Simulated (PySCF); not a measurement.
# UBLYP/aug-cc-pVTZ run of OF (SMILES [O]F)

Aim: the vertical electron affinity of OF at UBLYP/aug-cc-pVTZ, from 2 runs. 

The calculation is run with PySCF 2.14.0.

1 further run of the same task is left out (set aside as unsound or not needed). Runs told in other sessions of the task aren't counted.

### 1 Starting point

OF has 2 atoms, charge 0, and is taken as a doublet. SMILES: `[O]F`. Geometry: relaxed at GFN2-xTB.

Bond lengths: O1–F2 1.298 Å.

### 2 The energy at UBLYP/aug-cc-pVTZ

The input, run.py:

```python
from pyscf import gto, dft

mol = gto.M(
    atom='''
O      0.000000     0.000000     0.000000
F      0.000000     0.000000     2.453715
''',
    spin=1,
    unit='bohr',
    max_memory=1860,
    basis='aug-cc-pvtz',
    charge=0,
    verbose=3,
)

mf = dft.UKS(mol, xc='blyp')
mf.grids.level = 5
mf.conv_tol = 1e-10
mf.kernel()
if not mf.converged:
    mf = mf.newton().run(mf.mo_coeff, mf.mo_occ)

energy = mf.e_tot
print('E = %.10f Eh' % energy)
```

On the command line:

```
$ OMP_NUM_THREADS=1 python run.py
```

Standard output:

```text
WARN: HOMO -0.288952172303108 >= LUMO -0.288952172303106

converged SCF energy = -174.942857938883  <S^2> = 0.75211161  2S+1 = 2.0021105
E = -174.9428579389 Eh
```

Wall time 6 s (1 thread of Intel Xeon 6975P-C (Granite Rapids), shared host); peak memory 0.43 GiB.

### 3 The singlet anion

The input, calc.py:

```python
from pyscf import gto, dft

mol = gto.M(
    atom='''
O      0.000000     0.000000     0.000000
F      0.000000     0.000000     1.298450
''',
    charge=-1,
    basis='aug-cc-pvtz',
    max_memory=1860,
    verbose=3,
)

calc0 = dft.RKS(mol, xc='blyp')
calc0.grids.level = 5
calc0.conv_tol = 1e-10
calc0.kernel()
if not calc0.converged:
    calc0 = calc0.newton().run(calc0.mo_coeff, calc0.mo_occ)

energy = calc0.e_tot
print('Final energy', energy)
```

On the command line:

```
$ OMP_NUM_THREADS=1 python calc.py
```

Standard output:

```text
converged SCF energy = -174.997188029885
Final energy -174.99718802988545
```

It took 4.5 s on 1 thread of Intel Xeon 6975P-C (Granite Rapids), shared host; peak memory 0.42 GiB.

### 4 Outcome

Level: UBLYP/aug-cc-pVTZ.

```
                                                            quantity          value
                                            doublet OF: total energy  -174.94286 Eh
                                           doublet OF: dipole moment         0.34 D
                      doublet OF: HOMO energy (highest over α and β)       -6.85 eV
                       doublet OF: LUMO energy (lowest over α and β)       -6.29 eV
                                                    doublet OF: ⟨S²⟩          0.752
                                         singlet anion: total energy  -174.99719 Eh
                                          singlet anion: HOMO energy        2.91 eV
                                          singlet anion: LUMO energy        5.55 eV
singlet anion: HOMO–LUMO gap (to an unbound level, set by the basis)        2.65 eV
                   vertical electron affinity (to the singlet anion)       1.478 eV
```

What this shows: At fixed nuclei the extra electron is bound by 1.48 eV (143 kJ/mol). The HOMO (singlet anion) lies at positive energy, 2.91 eV, from the functional's self-interaction, a short basis or an electron that isn't bound; only total energies against the neutral tell.
